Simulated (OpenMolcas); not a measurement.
# [NO2]+ (SMILES O=[N+]=O): BPW91/def2-SVP

What is the vertical electron affinity of [NO2]+ at BPW91/def2-SVP? 

The calculation is run with OpenMolcas 26.06.

## 1. The molecule

The species is [NO2]+ (3 atoms), meant as a singlet with charge +1. As SMILES, `O=[N+]=O`. The shape is that of a PBE0-D4/def2-TZVP optimisation.

Bond lengths: O1–N2 1.110 Å, N2–O3 1.110 Å. Angles: O1–N2–O3 180.0°.

## 2. The energy at BPW91/def2-SVP

The input, job.input:

```
* NO2 Kohn-Sham DFT

&GATEWAY
 BASLIB
 $CurrDir
 COORD
 3
 bohr
 O     -1.08277527     1.75181391    -0.39604880
 N     -0.00001890    -0.00001890     0.00000000
 O      1.08279417    -1.75179501     0.39604880
 BASIS
 def2-SVP
 GROUP
 NoSym

&SEWARD

&SCF
 CHARGE
 1
 KSDFT
 2
 1.0 GGA_X_B88
 1.0 GGA_C_PW91
 PRORBITALS
 0
```

The basis set def2-SVP is read from a file made from the Basis Set Exchange's data (not shown).

Launch:

```sh
$ export MOLCAS_MEM=1860
$ pymolcas job.input > job.log
```

The log of the run:

```text
--- Start Module: gateway ---
[...]
--- Stop Module: gateway /rc=_RC_ALL_IS_WELL_ ---
--- Start Module: seward ---
[...]
      Basis functions           42
--- Stop Module: seward /rc=_RC_ALL_IS_WELL_ ---
--- Start Module: scf ---
[...]
       Convergence after  15 Iterations
[...]
::    Total KS-DFT energy                            -204.5788301606
[...]
      Total spin, S                                     0.0000000000
[...]
      Total electronic charge=   22.000000
      Total            charge=    1.000000
[...]
      Dipole Moment (debye):
      Origin of the operator (angstrom)=    0.0000    0.0000    0.0000
                   X= -5.0914E-06               Y= -4.9171E-05               Z=  6.1588E-06           Total=  4.9816E-05
      Center of Charge (angstrom)
[...]
--- Stop Module: scf /rc=_RC_ALL_IS_WELL_ ---
[...]
```

Run time: 3.3 s. Hardware: 1 thread of Arm Neoverse V1, shared host; peak memory 0.38 GiB.

## 3. Doublet neutral NO2, same level

The input, job.inp:

```
&GATEWAY
  BasLib
  $CurrDir
  Coord
  3
  bohr
  O     -1.08277527     1.75181391    -0.39604880
  N     -0.00001890    -0.00001890     0.00000000
  O      1.08279417    -1.75179501     0.39604880
  Basis
  def2-SVP
  Group
  NoSym

&SEWARD

&SCF
  UHF
  Spin
  2
  KSDFT
  2
  1.0 GGA_X_B88
  1.0 GGA_C_PW91
  PrOrbitals
  0
```

The basis set def2-SVP is read from a file made from the Basis Set Exchange's data (not shown).

Launch:

```sh
$ export MOLCAS_MEM=1860
$ pymolcas job.inp > job.log
```

The log of the run:

```text
--- Start Module: gateway ---
[...]
--- Stop Module: gateway /rc=_RC_ALL_IS_WELL_ ---
--- Start Module: seward ---
[...]
      Basis functions           42
--- Stop Module: seward /rc=_RC_ALL_IS_WELL_ ---
--- Start Module: scf ---
[...]
       Convergence after  12 Iterations
[...]
::    Total KS-DFT energy                            -204.8338169128
[...]
      Total spin, S                                     0.5007181346
[...]
      Total electronic charge=   23.000000
      Total            charge=   -0.000000
[...]
      Dipole Moment (debye):
      Origin of the operator (angstrom)=    0.0000    0.0000    0.0000
                   X=  6.8570E-05               Y= -4.4390E-06               Z=  1.0201E-05           Total=  6.9467E-05
      Quadrupole Moment (debye*angstrom):
[...]
--- Stop Module: scf /rc=_RC_ALL_IS_WELL_ ---
[...]
```

It took 3.6 s on 1 thread of Arm Neoverse V1, shared host; peak memory 0.38 GiB.

## 4. Summary of results

At BPW91/def2-SVP:

| quantity | value |
| --- | --- |
| singlet [NO2]+: total energy | -204.57883 Eh |
| singlet [NO2]+: HOMO energy | -19.69 eV |
| singlet [NO2]+: LUMO energy | -12.13 eV |
| singlet [NO2]+: HOMO–LUMO gap | 7.55 eV |
| doublet neutral NO2: total energy | -204.83382 Eh |
| doublet neutral NO2: dipole moment | 0.00 D |
| doublet neutral NO2: HOMO energy (highest over α and β) | -1.76 eV |
| doublet neutral NO2: LUMO energy (lowest over α and β) | -1.55 eV |
| doublet neutral NO2: ⟨S²⟩ | 0.751 |
| vertical electron affinity (to the doublet neutral) | 6.939 eV |

In words: At fixed nuclei the extra electron is bound by 6.94 eV (160 kcal/mol). Mulliken charges (singlet [NO2]+) run from +0.22 on O1 to +0.56 on N2. Mulliken charges (doublet neutral NO2) run from -0.09 on O1 to +0.19 on N2.
